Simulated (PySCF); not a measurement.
Gas-phase reaction: vinylsilane + C4H6 (cyclic) → H3SiCCH + 2 C2H4

Energies from PySCF, thermal terms from the rigid-rotor harmonic-oscillator model, ideal gas at 1 bar. † marks an energy on the PBE0/def2-TZVP geometry and frequencies. MP2 freezes the core. All species are closed-shell singlets. B3LYP is the form with VWN-RPA correlation. MP2 isn't extrapolated to the basis-set limit.

| level | ΔH°(298 K), kJ |
|---|---|
| B3LYP/def2-TZVP† | 65 |
| BLYP/def2-TZVP† | (withheld) |
| HF/def2-TZVP† | 47 |
| M06-2X/def2-TZVP† | 93 |
| MP2/def2-SVP† | (withheld) |
| PBE/def2-TZVP† | (withheld) |
| r2SCAN/def2-TZVP† | (withheld) |
| ωB97X-V/def2-TZVP† | 116 |

Q: What belongs in the gaps?

A: 
- BLYP/def2-TZVP†, ΔH°(298 K), kJ: 43
- MP2/def2-SVP†, ΔH°(298 K), kJ: 107
- PBE/def2-TZVP†, ΔH°(298 K), kJ: 110
- r2SCAN/def2-TZVP†, ΔH°(298 K), kJ: 103
